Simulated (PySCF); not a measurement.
# H2O: NMR shifts at several levels of theory

How much do the NMR shifts of H2O (`O`) depend on the level of theory, and what does each level cost?

Programs: PySCF 2.14.0, with density-fitted response routines of our own. Each step states its level of theory. These are calculated values for one molecule in the gas phase, unless marked as measured. Atoms count from 0, in the outputs and in this text.

### Step 1. The molecule as given

3 atoms, charge 0, multiplicity 1; geometry from: MMFF94s.

Bonds of the start (Å): O0–H1 0.97, O0–H2 0.97.

### Step 2. Relaxing the molecule at PBE0-D3(BJ)/def2-SVP

Job settings and geometry (Å):

```
{"job": {"xc": "PBE0", "basis": "def2-SVP", "d3": "d3bj", "grid": 1, "kind": "geom"}, "charge": 0, "multiplicity": 1}
O      0.007295     0.397748     0.000000
H     -0.766988    -0.184874     0.000000
H      0.759693    -0.212874     0.000000
```

Output:

```text
step   0  E = -76.27648736  max force = 0.006448
step   1  E = -76.27660314  max force = 0.000326
step   2  E = -76.27660323  max force = 0.000031
optimisation converged
```

It took 0.7 s on 1 thread, shared host.

Relaxation path:

| step | energy from step 0 (eV) | largest force component (eV/Å) |
| --- | --- | --- |
| 0 | 0.0000 | 0.3316 |
| 1 | -0.0032 | 0.0168 |
| 2 | -0.0032 | 0.0016 |

Distances of close pairs at the start and the end, largest changes first:

| bond | before (Å) | after (Å) | change (Å) |
| --- | --- | --- | --- |
| O0–H2 | 0.969 | 0.963 | -0.006 |
| O0–H1 | 0.969 | 0.963 | -0.006 |

The next job starts from the end point, and lists it.

| at the end point | value |
| --- | --- |
| point group (found at 0.08 Å tolerance) | C2v |
| rotational constants (GHz, main isotopes) | 789.5, 440.6, 282.8 |
| dipole moment (D) | 2.03 |

### Step 3. Shielding tensors: PBE/pcSseg-2

Job settings and geometry (Å):

```
{"job": {"kind": "nmr", "xc": "PBE", "basis": "pcSseg-2", "pop": false}, "charge": 0, "multiplicity": 1}
O     -0.041170     0.396536     0.000000
H     -0.729748    -0.276184     0.000000
H      0.770917    -0.120353    -0.000000
```

With the program's defaults for keys left out, this is: GIAO PBE/pcSseg-2 NMR shielding, non-relativistic, gas phase.

Output:

```text
coarse grid: 2328 points
cycle   1  E = -76.2779538299  dE =  5.775e-02  |g| = 7.862e-01  |ddm| = 9.382e-01
cycle   2  E = -75.8982411100  dE =  3.797e-01  |g| = 1.596e+00  |ddm| = 1.109e+00
cycle   3  E = -76.3869142370  dE = -4.887e-01  |g| = 5.428e-02  |ddm| = 8.264e-01
cycle   4  E = -76.3875188894  dE = -6.047e-04  |g| = 1.067e-02  |ddm| = 2.896e-02
cycle   5  E = -76.3875357278  dE = -1.684e-05  |g| = 1.689e-03  |ddm| = 4.872e-03
cycle   6  E = -76.3875362802  dE = -5.524e-07  |g| = 3.263e-05  |ddm| = 9.500e-04
final grid: 21952 points
cycle   7  E = -76.3819350753  dE = -4.392e-05  |g| = 2.235e-03  |ddm| = 9.435e-03
cycle   8  E = -76.3819345059  dE =  5.694e-07  |g| = 2.753e-03  |ddm| = 2.098e-03
cycle   9  E = -76.3819356206  dE = -1.115e-06  |g| = 8.574e-04  |ddm| = 1.408e-03
cycle  10  E = -76.3819357456  dE = -1.250e-07  |g| = 2.317e-05  |ddm| = 3.384e-04
cycle  11  E = -76.3819357457  dE = -7.032e-11  |g| = 7.161e-06  |ddm| = 1.356e-05
converged SCF energy = -76.3819357457

GIAO shielding tensors (ppm)
atom      isotropic    diamagn.    paramagn.     s11        s22        s33       span
  0 O      327.880     382.298     -54.418    303.510    322.897    357.231     53.721
  1 H       31.174      30.939       0.234     23.962     25.565     43.994     20.032
  2 H       31.174      30.940       0.234     23.962     25.565     43.995     20.032
```

Wall time 0.9 s (1 thread, shared host).

The references, computed at this level on geometries of the same kind, shield at (ppm): 1H TMS 31.18, 17O H2O 327.9. Their shielding less the atom's gives the shift. The references are single molecules in the gas phase, so shifts against H2O, NH3, PH3, H3PO4 or CFCl3 are not on the usual liquid scales and can be off by tens of ppm. Atoms listed in one row are averaged.

| atoms | environment | σ (ppm) | δ (ppm) |
| --- | --- | --- | --- |
| H1, H2 | hydrogen on an oxygen | 31.17 | 0.00 |
| O0 | oxygen bonded to 2 H | 327.9 | 0.0 |

### Step 4. NMR shieldings: KT2/pcSseg-2

Job settings and geometry (Å):

```
{"job": {"kind": "nmr", "xc": "KT2", "basis": "pcSseg-2", "pop": false}, "charge": 0, "multiplicity": 1}
O     -0.041170     0.396536     0.000000
H     -0.729748    -0.276184     0.000000
H      0.770917    -0.120353    -0.000000
```

Method: GIAO KT2/pcSseg-2 NMR shielding, non-relativistic, gas phase.

Output:

```text
coarse grid: 2328 points
cycle   1  E = -77.3799190969  dE =  6.494e-02  |g| = 8.158e-01  |ddm| = 9.457e-01
cycle   2  E = -77.0129922323  dE =  3.669e-01  |g| = 1.565e+00  |ddm| = 1.136e+00
cycle   3  E = -77.5000550226  dE = -4.871e-01  |g| = 4.958e-02  |ddm| = 8.437e-01
cycle   4  E = -77.5006412900  dE = -5.863e-04  |g| = 1.019e-02  |ddm| = 3.501e-02
cycle   5  E = -77.5006555228  dE = -1.423e-05  |g| = 2.357e-03  |ddm| = 4.123e-03
cycle   6  E = -77.5006565372  dE = -1.014e-06  |g| = 1.567e-04  |ddm| = 1.251e-03
final grid: 21952 points
cycle   7  E = -77.5037494003  dE = -1.072e-04  |g| = 1.844e-03  |ddm| = 1.606e-02
cycle   8  E = -77.5037494864  dE = -8.610e-08  |g| = 1.236e-03  |ddm| = 1.526e-03
cycle   9  E = -77.5037495742  dE = -8.774e-08  |g| = 9.930e-04  |ddm| = 8.911e-04
cycle  10  E = -77.5037497462  dE = -1.720e-07  |g| = 6.003e-05  |ddm| = 4.321e-04
cycle  11  E = -77.5037497470  dE = -7.633e-10  |g| = 9.056e-06  |ddm| = 3.962e-05
converged SCF energy = -77.5037497470

GIAO shielding tensors (ppm)
atom      isotropic    diamagn.    paramagn.     s11        s22        s33       span
  0 O      324.357     381.339     -56.982    300.902    319.458    352.711     51.809
  1 H       31.229      30.881       0.348     24.060     25.782     43.845     19.785
  2 H       31.230      30.882       0.347     24.060     25.782     43.846     19.786
```

Run time: 0.8 s. Hardware: 1 thread, shared host.

This run: δ O0 0.0, H1 -0.05 ppm (means over like atoms).

### Step 5. Nuclear shieldings: KT3/pcSseg-2

Job settings and geometry (Å):

```
{"job": {"kind": "nmr", "xc": "KT3", "basis": "pcSseg-2", "pop": false}, "charge": 0, "multiplicity": 1}
O     -0.041170     0.396536     0.000000
H     -0.729748    -0.276184     0.000000
H      0.770917    -0.120353    -0.000000
```

With the program's defaults for keys left out, this is: GIAO KT3/pcSseg-2 NMR shielding, non-relativistic, gas phase.

Output:

```text
coarse grid: 2328 points
cycle   1  E = -77.3117580598  dE =  6.197e-02  |g| = 8.126e-01  |ddm| = 9.421e-01
cycle   2  E = -76.9268355358  dE =  3.849e-01  |g| = 1.579e+00  |ddm| = 1.184e+00
cycle   3  E = -77.4321535253  dE = -5.053e-01  |g| = 4.714e-02  |ddm| = 8.836e-01
cycle   4  E = -77.4326306322  dE = -4.771e-04  |g| = 8.976e-03  |ddm| = 2.763e-02
cycle   5  E = -77.4326419743  dE = -1.134e-05  |g| = 1.813e-03  |ddm| = 3.933e-03
cycle   6  E = -77.4326425533  dE = -5.790e-07  |g| = 2.073e-04  |ddm| = 1.260e-03
final grid: 21952 points
cycle   7  E = -77.4350668630  dE = -1.091e-04  |g| = 5.833e-03  |ddm| = 1.643e-02
cycle   8  E = -77.4350537746  dE =  1.309e-05  |g| = 1.031e-02  |ddm| = 6.903e-03
cycle   9  E = -77.4350725135  dE = -1.874e-05  |g| = 3.324e-04  |ddm| = 4.411e-03
cycle  10  E = -77.4350725348  dE = -2.138e-08  |g| = 6.047e-05  |ddm| = 2.455e-04
cycle  11  E = -77.4350725356  dE = -7.691e-10  |g| = 9.224e-06  |ddm| = 4.233e-05
converged SCF energy = -77.4350725356

GIAO shielding tensors (ppm)
atom      isotropic    diamagn.    paramagn.     s11        s22        s33       span
  0 O      323.804     382.155     -58.351    299.820    320.195    351.396     51.576
  1 H       31.316      30.955       0.361     24.150     25.906     43.891     19.741
  2 H       31.316      30.956       0.361     24.150     25.906     43.892     19.742
```

Run time: 1 s. Hardware: 1 thread, shared host.

Key values: δ O0 0.0, H1 0.04 ppm (means over like atoms).

### Step 6. NMR shieldings: B3LYP/pcSseg-2

Job settings and geometry (Å):

```
{"job": {"kind": "nmr", "xc": "B3LYP", "basis": "pcSseg-2", "pop": false}, "charge": 0, "multiplicity": 1}
O     -0.041170     0.396536     0.000000
H     -0.729748    -0.276184     0.000000
H      0.770917    -0.120353    -0.000000
```

With the program's defaults for keys left out, this is: GIAO B3LYP/pcSseg-2 NMR shielding, non-relativistic, gas phase.

Output:

```text
coarse grid: 2328 points
cycle   1  E = -76.3806607116  dE =  1.339e-02  |g| = 7.200e-01  |ddm| = 9.377e-01
cycle   2  E = -76.2192758722  dE =  1.614e-01  |g| = 1.182e+00  |ddm| = 8.253e-01
cycle   3  E = -76.4718876146  dE = -2.526e-01  |g| = 3.608e-02  |ddm| = 5.409e-01
cycle   4  E = -76.4721279963  dE = -2.404e-04  |g| = 6.975e-03  |ddm| = 1.635e-02
cycle   5  E = -76.4721344654  dE = -6.469e-06  |g| = 9.757e-04  |ddm| = 3.024e-03
final grid: 21952 points
cycle   6  E = -76.4678027115  dE = -2.684e-05  |g| = 1.572e-03  |ddm| = 7.419e-03
cycle   7  E = -76.4678025535  dE =  1.581e-07  |g| = 1.686e-03  |ddm| = 1.018e-03
cycle   8  E = -76.4678029869  dE = -4.334e-07  |g| = 4.221e-04  |ddm| = 7.777e-04
cycle   9  E = -76.4678030160  dE = -2.912e-08  |g| = 2.212e-05  |ddm| = 1.730e-04
cycle  10  E = -76.4678030161  dE = -7.029e-11  |g| = 3.398e-06  |ddm| = 1.031e-05
converged SCF energy = -76.4678030161

GIAO shielding tensors (ppm)
atom      isotropic    diamagn.    paramagn.     s11        s22        s33       span
  0 O      325.851     381.935     -56.084    302.172    317.956    357.425     55.253
  1 H       30.999      30.867       0.132     23.747     25.336     43.915     20.169
  2 H       31.000      30.868       0.132     23.747     25.336     43.916     20.169
```

Run time: 0.6 s. Hardware: 1 thread, shared host.

Key values: δ O0 0.0, H1 0.39 ppm (means over like atoms).

### Step 7. Shielding tensors: mPW1PW91/pcSseg-2

Job settings and geometry (Å):

```
{"job": {"kind": "nmr", "xc": "mPW1PW91", "basis": "pcSseg-2", "pop": false}, "charge": 0, "multiplicity": 1}
O     -0.041170     0.396536     0.000000
H     -0.729748    -0.276184     0.000000
H      0.770917    -0.120353    -0.000000
```

Level: GIAO mPW1PW91/pcSseg-2 NMR shielding, non-relativistic, gas phase.

Output:

```text
coarse grid: 2328 points
cycle   1  E = -76.3671577015  dE = -6.238e-03  |g| = 6.747e-01  |ddm| = 9.325e-01
cycle   2  E = -76.2690560802  dE =  9.810e-02  |g| = 1.003e+00  |ddm| = 7.154e-01
cycle   3  E = -76.4479325106  dE = -1.789e-01  |g| = 2.997e-02  |ddm| = 4.384e-01
cycle   4  E = -76.4480856756  dE = -1.532e-04  |g| = 5.306e-03  |ddm| = 1.154e-02
cycle   5  E = -76.4480892489  dE = -3.573e-06  |g| = 6.663e-04  |ddm| = 2.742e-03
final grid: 21952 points
cycle   6  E = -76.4441571684  dE = -2.474e-05  |g| = 1.294e-03  |ddm| = 7.233e-03
cycle   7  E = -76.4441572275  dE = -5.903e-08  |g| = 7.798e-04  |ddm| = 7.386e-04
cycle   8  E = -76.4441572889  dE = -6.143e-08  |g| = 4.793e-04  |ddm| = 4.799e-04
cycle   9  E = -76.4441573265  dE = -3.755e-08  |g| = 1.904e-05  |ddm| = 1.731e-04
cycle  10  E = -76.4441573265  dE = -5.440e-11  |g| = 2.833e-06  |ddm| = 8.946e-06
converged SCF energy = -76.4441573265

GIAO shielding tensors (ppm)
atom      isotropic    diamagn.    paramagn.     s11        s22        s33       span
  0 O      327.101     382.946     -55.845    303.943    318.215    359.146     55.203
  1 H       30.943      30.741       0.202     23.625     25.203     44.001     20.376
  2 H       30.944      30.742       0.202     23.626     25.203     44.002     20.376
```

Run time: 0.7 s. Hardware: 1 thread, shared host.

In short: δ O0 0.0, H1 0.35 ppm (means over like atoms).

### Step 8. NMR shieldings: WP04/pcSseg-2

Job settings and geometry (Å):

```
{"job": {"kind": "nmr", "xc": "WP04", "basis": "pcSseg-2", "pop": false}, "charge": 0, "multiplicity": 1}
O     -0.041170     0.396536     0.000000
H     -0.729748    -0.276184     0.000000
H      0.770917    -0.120353    -0.000000
```

With the program's defaults for keys left out, this is: GIAO WP04/pcSseg-2 NMR shielding, non-relativistic, gas phase.

Output:

```text
coarse grid: 2328 points
cycle   1  E = -77.8462006743  dE =  6.671e-02  |g| = 9.748e-01  |ddm| = 9.577e-01
cycle   2  E = -77.5257617121  dE =  3.204e-01  |g| = 1.602e+00  |ddm| = 1.098e+00
cycle   3  E = -78.0048206344  dE = -4.791e-01  |g| = 6.691e-02  |ddm| = 7.747e-01
cycle   4  E = -78.0057460561  dE = -9.254e-04  |g| = 8.359e-03  |ddm| = 3.412e-02
cycle   5  E = -78.0057549947  dE = -8.939e-06  |g| = 1.631e-03  |ddm| = 3.270e-03
final grid: 21952 points
cycle   6  E = -78.0003015683  dE = -4.490e-05  |g| = 1.807e-03  |ddm| = 8.925e-03
cycle   7  E = -78.0003017925  dE = -2.242e-07  |g| = 5.728e-04  |ddm| = 6.827e-04
cycle   8  E = -78.0003018003  dE = -7.737e-09  |g| = 4.755e-04  |ddm| = 3.186e-04
cycle   9  E = -78.0003018360  dE = -3.571e-08  |g| = 7.971e-05  |ddm| = 2.016e-04
cycle  10  E = -78.0003018370  dE = -1.025e-09  |g| = 5.215e-06  |ddm| = 3.393e-05
cycle  11  E = -78.0003018370  dE = -5.883e-12  |g| = 2.585e-07  |ddm| = 3.181e-06
converged SCF energy = -78.0003018370

GIAO shielding tensors (ppm)
atom      isotropic    diamagn.    paramagn.     s11        s22        s33       span
  0 O      314.056     384.274     -70.218    288.805    301.371    351.992     63.186
  1 H       30.991      30.720       0.271     23.854     25.680     43.440     19.586
  2 H       30.992      30.721       0.271     23.854     25.680     43.441     19.586
```

It took 0.7 s on 1 thread, shared host.

This run: δ O0 0.0, H1 0.62 ppm (means over like atoms).

(Continued in part 2 of 2.)
